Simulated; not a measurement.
# A barrier at the coupled-cluster level

Start structure (CH$_{6}$N, doublet), relaxed at PBE0-D4/def2-TZVP:

| atom | x (Å) | y (Å) | z (Å) |
| --- | --- | --- | --- |
| H1 | -0.5937 | -0.3608 | -0.5724 |
| N2 | -1.1724 | -0.3477 | -1.4060 |
| C3 | 1.0186 | 0.1038 | 1.3590 |
| H4 | -1.7913 | 0.4496 | -1.3222 |
| H5 | -0.5572 | -0.1615 | -2.1887 |
| H6 | 0.1817 | 0.1940 | 2.0365 |
| H7 | 1.4706 | 0.9909 | 0.9399 |
| H8 | 1.4436 | -0.8683 | 1.1539 |

The step: CH₃ + NH₃ → CH₄ + NH₂; bonds formed: H1–C3; bonds broken: H1–N2. Program: an electronic-structure code. Basis: def2-TZVPP and def2-QZVPP. Cores are frozen in the correlated methods; orbitals are unrestricted. Extrapolation: Hartree–Fock as exp(−7.88 √X), correlation as X^−2.97. Energies below are by CCSD(T) at an estimated basis limit (MP2 extrapolated from triple and quadruple zeta, plus CCSD(T) − MP2 in triple zeta).

What are the electronic barrier and the energy of the step, from the start structure to the end structure? (To be estimated.)

The calculation gives: Barrier 0.774 eV; step energy 0.145 eV (uphill); reverse barrier, their difference, 0.629 eV. Barrier and step energy count from the start structure, the reverse barrier from the end structure.

The saddle point: One imaginary mode of 1636i cm⁻¹.
| pair | start (Å) | saddle (Å) | end (Å) |
| --- | --- | --- | --- |
| H1–C3 | 2.56 | 1.31 | 1.09 |
| H1–N2 | 1.01 | 1.27 | 2.56 |

Zero-point energy (harmonic, PBE0-D4): ZPE is 1.786 eV at the start and 1.727 eV at the saddle, so the barrier goes from 0.774 to 0.716 eV.

T1 diagnostic: at most 0.016. ⟨S²⟩ of the unrestricted Hartree–Fock references: 0.76 to 0.79 (a pure state has 0.75).

For scale, one of the runs: CCSD(T)/def2-TZVPP, 146 basis functions, launched by `dft run in.yaml --threads 2 --pin off --events-out ev --progress --plain --max-ram 4352MiB`. The run took 31 s on 2 CPU threads of an Arm Neoverse V2 (shared host), with 2.1 GiB of host memory at its peak.
